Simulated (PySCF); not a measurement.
Gas-phase reaction: C4H8 (cyclic) = C4H8 (1-butene)

Energies from PySCF (xtb for GFN2), thermal terms from the rigid-rotor harmonic-oscillator model, ideal gas at 1 bar. Table values come from the NASA 1993 polynomials. † marks an energy on the PBE0/def2-TZVP geometry and frequencies; other levels use their own. MP2 and CCSD(T) freeze the core. All species are closed-shell singlets. B3LYP is the form with VWN-RPA correlation. MP2 isn't extrapolated to the basis-set limit. CCSD(T) isn't extrapolated to the basis-set limit. The table's entry may be an old estimate for C4H8 (cyclic) (not checked at source).

```tsv
level	ΔH°(298 K), kJ
table	-28.9
B3LYP/def2-TZVP†	-36.2
CCSD(T)/def2-SVP†	-21.2
GFN2-xTB	___
MP2/def2-SVP†	-12.7
MP2/def2-TZVPP†	-16.8
PBE/def2-SVP	-11.1
PBE/def2-TZVP†	___
PBE0/def2-QZVP†	___
PBE0/def2-TZVP	-12.0
ωB97M-V/def2-TZVP†	-20.1
ωB97X-V/def2-TZVP†	___
```

Q: What belongs in the gaps?

A: 
- GFN2-xTB, ΔH°(298 K), kJ: 44.0
- PBE/def2-TZVP†, ΔH°(298 K), kJ: -19.3
- PBE0/def2-QZVP†, ΔH°(298 K), kJ: -12.6
- ωB97X-V/def2-TZVP†, ΔH°(298 K), kJ: -12.3
